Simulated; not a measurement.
We consider spinel ZnGa₂O₄, described by PBEsol (plane waves, PAW).

Numerical settings: plane-wave cutoff 520 eV, 8×8×8 k mesh, Fermi–Dirac smearing 0.01 eV, scalar-relativistic PAW data made under PBE.

Properties against volume:

Shape and atoms are relaxed at each volume.

```json
[
 {"V (Å³/atom)": "9.942", "P (GPa)": "8.39", "direct gap at Γ (eV)": "2.987", "smallest gap on the k mesh (eV)": "2.787"},
 {"V (Å³/atom)": "10.150", "P (GPa)": "3.97", "direct gap at Γ (eV)": "2.840", "smallest gap on the k mesh (eV)": "2.645"},
 {"V (Å³/atom)": "10.357", "P (GPa)": "0.01", "direct gap at Γ (eV)": "2.698", "smallest gap on the k mesh (eV)": "2.506"},
 {"V (Å³/atom)": "10.564", "P (GPa)": "-3.53", "direct gap at Γ (eV)": "2.561", "smallest gap on the k mesh (eV)": "2.373"},
 {"V (Å³/atom)": "10.771", "P (GPa)": "-6.71", "direct gap at Γ (eV)": "2.428", "smallest gap on the k mesh (eV)": "2.243"}
]
```

The fundamental gap (2.50 eV at the equilibrium volume, with added k points) lies elsewhere than Γ–Γ.

Note: the bulk modulus comes from volumes at which shape and atoms were relaxed.

Spin–orbit coupling is not included.
